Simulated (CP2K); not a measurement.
**PM6 run of C2HO (ethynyloxy radical)**

What is the vertical doublet–quartet gap of C2HO (ethynyloxy radical) at PM6? 

The results are computed with CP2K 2026.2.

11 further runs of the same task are left out: 10 that didn't finish, 1 set aside as unsound or not needed.

### 1 Starting point

C2HO: 4 atoms, total charge 0, spin state doublet. As SMILES, `C#C[O]`. The shape is that of a PBE0-D4/def2-TZVP optimisation.

Bond lengths: C1–C2 1.288 Å, C2–O3 1.167 Å, C1–H4 1.072 Å. Angles: C1–C2–O3 170.9°, C2–C1–H4 137.7°.

### 2 The energy at PM6

mol.inp

```
&GLOBAL
  PROJECT_NAME mol
  RUN_TYPE ENERGY
  PRINT_LEVEL MEDIUM
&END
&FORCE_EVAL
  METHOD QUICKSTEP
  &DFT
    MULTIPLICITY 2
    LSD T
    ! Quickstep
    &QS
      METHOD PM6
      EPS_DEFAULT 1.0E-10
      &SE
        &COULOMB
          CUTOFF [angstrom] 50
          RC_RANGE [angstrom] 0
        &END
        &EXCHANGE
          CUTOFF [angstrom] 50
          RC_RANGE [angstrom] 0
        &END
      &END
    &END
    ! no periodic images
    &POISSON
      PERIODIC NONE
      POISSON_SOLVER ANALYTIC
    &END
    ! self-consistent field
    &SCF
      SCF_GUESS ATOMIC
      EPS_SCF 1.0E-07
      MAX_SCF 80
      ADDED_MOS 8
      &DIAGONALIZATION
        ALGORITHM STANDARD
      &END
      &MIXING
        METHOD DIRECT_P_MIXING
        ALPHA 0.4
      &END
    &END
    &PRINT
      &MOMENTS
        PERIODIC F
        REFERENCE COM
        MAX_MOMENT 1
      &END
      &MO ON
        ENERGIES T
        OCCUPATION_NUMBERS T
        NDIGITS 6
        &EACH
          QS_SCF 0
        &END
        ADD_LAST NUMERIC
      &END
      &HIRSHFELD OFF
      &END
    &END
  &END
  &SUBSYS
    ! vacuum box
    &CELL
      ABC 13.9 14.3 13.5
      PERIODIC NONE
    &END
    &COORD
      C     -0.562500     0.217400    -0.417800
      C      0.342300    -0.396600     0.262400
      O      1.068800    -1.106500     0.836800
      H     -0.793100     1.225500    -0.701600
    &END
    &TOPOLOGY
      &CENTER_COORDINATES
      &END
    &END
  &END
&END
```

On the command line:

```sh
$ OMP_NUM_THREADS=1 cp2k.psmp -i mol.inp -o mol.out
```

The log of the run:

```text
CP2K| version string:                                       CP2K version 2026.2
[...]
 GLOBAL| Method name                                                        CP2K
[...]
 GLOBAL| Run type                                                         ENERGY
[...]
 *** WARNING in qs_environment.F:2191 :: More ADDED_MOs requested for beta ***
 *** spin than available.                                                  ***
 *** WARNING in qs_environment.F:2210 :: More added MOs requested than     ***
 *** available. The full set of unoccupied MOs will be used. Use           ***
 *** 'ADDED_MOS -1' to always use all available MOs and to get rid of this ***
[...]
                             - Atoms:                                          4
[...]
                             - Spherical basis functions:                     13
[...]
 Number of electrons:                                                          8
[...]
     1 P_Mix/Diag. 0.40E+00    0.0     0.32798127       -16.4743896609 -1.65E+01
[...]
    66 DIIS/Diag.  0.78E-07    0.0     0.00000010       -20.0987968780 -1.28E-13
  *** SCF run converged in    66 steps ***
  Core-core repulsion energy [eV]:                            589.45720435475891
  Core Hamiltonian energy [eV]:                              -895.19863223426250
  Two-electron integral energy [eV]:                         -482.34929804397689
  Electronic energy [eV]:                                   -1136.37328125625095
  Total energy [eV]:                                         -546.91607690149215
  Atomic reference energy [eV]:                               548.44039723251421
  Heat of formation [kcal/mol]:                                35.15166468973161
[...]
 SE_DIPOLE| Moment [Debye]         -0.30988317      -1.45857826      -0.01631646
 SE_DIPOLE| Derivative [a.u.]       0.00000000       0.00000000       0.00000000
 ENERGY| Total FORCE_EVAL ( QS ) energy [hartree]            -20.098796877973498
[...]
```

Wall time 0.38 s (1 thread of Arm Neoverse V1, shared host).

### 3 The quartet at the same level

gas.inp

```
&GLOBAL
    PROJECT_NAME gas
    RUN_TYPE ENERGY
    PRINT_LEVEL MEDIUM
&END GLOBAL

&FORCE_EVAL
    METHOD Quickstep
    &DFT
        MULTIPLICITY 4
        SPIN_POLARIZED T
        &QS
            METHOD PM6
            EPS_DEFAULT 1.0E-10
            &SE
                &COULOMB
                    CUTOFF [angstrom] 50
                    RC_RANGE [angstrom] 0
                &END COULOMB
                &EXCHANGE
                    CUTOFF [angstrom] 50
                    RC_RANGE [angstrom] 0
                &END EXCHANGE
            &END SE
        &END QS
        &POISSON
            PERIODIC NONE
            POISSON_SOLVER ANALYTIC
        &END POISSON
        &SCF
            SCF_GUESS ATOMIC
            EPS_SCF 1.0E-07
            MAX_SCF 80
            ADDED_MOS 8
            &DIAGONALIZATION
                ALGORITHM STANDARD
            &END DIAGONALIZATION
            &MIXING
                METHOD DIRECT_P_MIXING
                ALPHA 0.4
            &END MIXING
        &END SCF
        &PRINT
            &MOMENTS
                PERIODIC F
                REFERENCE COM
                MAX_MOMENT 1
            &END MOMENTS
            &MO ON
                ENERGIES T
                OCCUPATION_NUMBERS T
                NDIGITS 6
                &EACH
                    QS_SCF 0
                &END EACH
                ADD_LAST NUMERIC
            &END MO
            &HIRSHFELD OFF
            &END HIRSHFELD
        &END PRINT
    &END DFT
    &SUBSYS
        # vacuum box
        &CELL
            ABC 13.9 14.3 13.5
            PERIODIC NONE
        &END CELL
        &COORD
            C     -0.562500     0.217400    -0.417800
            C      0.342300    -0.396600     0.262400
            O      1.068800    -1.106500     0.836800
            H     -0.793100     1.225500    -0.701600
        &END COORD
        &TOPOLOGY
            &CENTER_COORDINATES
            &END CENTER_COORDINATES
        &END TOPOLOGY
    &END SUBSYS
&END FORCE_EVAL
```

On the command line:

```sh
$ OMP_NUM_THREADS=1 cp2k.psmp -i gas.inp -o gas.out
```

The log of the run:

```text
CP2K| version string:                                       CP2K version 2026.2
[...]
 GLOBAL| Method name                                                        CP2K
[...]
 GLOBAL| Run type                                                         ENERGY
[...]
 *** WARNING in qs_environment.F:2191 :: More ADDED_MOs requested for beta ***
 *** spin than available.                                                  ***
 *** WARNING in qs_environment.F:2210 :: More added MOs requested than     ***
 *** available. The full set of unoccupied MOs will be used. Use           ***
 *** 'ADDED_MOS -1' to always use all available MOs and to get rid of this ***
[...]
                             - Atoms:                                          4
[...]
                             - Spherical basis functions:                     13
[...]
 Number of electrons:                                                          9
[...]
     1 P_Mix/Diag. 0.40E+00    0.0     0.39182815       -16.4743896609 -1.65E+01
[...]
    56 DIIS/Diag.  0.74E-07    0.0     0.00000010       -20.0308296845 -5.68E-14
  *** SCF run converged in    56 steps ***
  Core-core repulsion energy [eV]:                            589.45720435475891
  Core Hamiltonian energy [eV]:                              -885.57659577646223
  Two-electron integral energy [eV]:                         -497.89440817526133
  Electronic energy [eV]:                                   -1134.52379986409301
  Total energy [eV]:                                         -545.06659550933398
  Atomic reference energy [eV]:                               548.44039723251421
  Heat of formation [kcal/mol]:                                77.80172217695768
[...]
 SE_DIPOLE| Moment [Debye]          0.90168833      -1.20889646       0.75533167
 SE_DIPOLE| Derivative [a.u.]       0.00000000       0.00000000       0.00000000
 ENERGY| Total FORCE_EVAL ( QS ) energy [hartree]            -20.030829684467001
[...]
```

Run time: 0.36 s. Hardware: 1 thread of Arm Neoverse V1, shared host.

### 4 Outcome

Level: PM6.

| quantity | value |
| --- | --- |
| doublet: total energy | -20.09880 Eh |
| doublet: dipole moment | 1.49 D |
| doublet: HOMO energy (highest over α and β) | -9.75 eV |
| doublet: LUMO energy (lowest over α and β) | -1.95 eV |
| doublet: heat of formation | 35.2 kcal/mol |
| quartet: total energy | -20.03083 Eh |
| quartet: dipole moment | 1.69 D |
| quartet: HOMO energy (highest over α and β) | -7.77 eV |
| quartet: LUMO energy (lowest over α and β) | -1.42 eV |
| quartet: heat of formation | 77.8 kcal/mol |
| vertical energy of the quartet above the doublet | 1.849 eV |

In words: At this shape the quartet lies 1.85 eV (43 kcal/mol) above the doublet.
